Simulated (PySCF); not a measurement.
**The 12-electron isoelectronic series, non-relativistic**

Calculated with PySCF 2.14 from differences of total energies of unrestricted determinants, without spin-orbit coupling. Each ion has its own even-tempered basis scaled to its charge (20s14p6d6f for the first); frozen: 1s2. Ionisation energies in eV, correlation energies of the ion in mhartree.

```
  ion  configuration      UHF      LDA      PBE     PBE0   r2SCAN  MP2 (outer shells)  CCSD (outer shells)  E_corr MP2  E_corr CCSD(T)  NIST (with spin-orbit, Breit and QED)
   Mg  [Ne] 3s2 (1S)    6.606    7.721    7.612    7.542    7.371               7.398                  n/a      -322.3             n/a                                  7.646
 Ca⁸⁺  [Ne] 3s2 (1S)   185.44   187.75   187.73   187.42   186.39              187.28               187.66      -371.4          -391.8                      188.54 ± 0.06 (s)
Ni¹⁶⁺  [Ne] 3s2 (1S)   561.69   564.61   564.97   564.43   562.42              564.13               564.76      -400.1          -428.3                      571.07 ± 0.12 (s)
Br²³⁺  [Ne] 3s2 (1S)   1050.0   1053.4   1054.1   1053.4   1050.6              1053.0                  n/a      -421.2             n/a                       1070.6 ± 1.4 (s)
Mo³⁰⁺  [Ne] 3s2 (1S)   1686.6   1690.3   1691.5   1690.6   1686.9              1690.0               1691.1      -439.0          -482.8                       1730.1 ± 2.5 (s)
Sn³⁸⁺  [Ne] 3s2 (1S)   2595.4   2599.4   2601.2   2600.0   2595.3              2599.3               2600.6      -460.1          -512.9                           2687 ± 4 (s)
Ce⁴⁶⁺  [Ne] 3s2 (1S)   3697.5   3701.9   3704.2   3702.8   3697.2              3701.9               3703.5      -479.6          -542.1                           3865 ± 4 (t)
Dy⁵⁴⁺  [Ne] 3s2 (1S)   4993.0   4997.7   5000.6   4999.0   4992.4              4997.9               4999.8      -499.0          -571.1                           5296 ± 5 (t)
 W⁶²⁺  [Ne] 3s2 (1S)   6481.8   6486.7   6490.3   6488.4   6480.8              6487.2               6489.3      -518.4          -600.3                           7000 ± 7 (s)
Pb⁷⁰⁺  [Ne] 3s2 (1S)   8163.9   8169.1   8173.4   8171.3   8162.7              8169.8               8172.3      -536.8          -629.2                          9000 ± 60 (t)
Th⁷⁸⁺  [Ne] 3s2 (1S)  10039.2  10044.7  10049.6  10047.3  10037.7             10045.7              10048.4      -557.2          -659.4                        11340 ± 120 (t)
Cm⁸⁴⁺  [Ne] 3s2 (1S)  11572.5  11578.2  11583.5  11581.1  11570.7             11579.3              11582.2      -571.6          -681.4                        13350 ± 200 (t)
Rf⁹²⁺  [Ne] 3s2 (1S)  13786.4  13792.3  13798.3  13795.6  13784.4             13793.7              13796.9      -590.4          -710.5                        16400 ± 400 (t)
```

Each ion has its own basis, which adds noise of up to about 0.1 % along the series.

NIST values marked (s) are semi-empirical, (t) theoretical. Open shells are high-spin determinants of the terms that Hund's rules give.

All relativistic terms are absent from the calculated values; where these lie close to NIST, scalar and spin-orbit shifts of opposite sign can cancel.
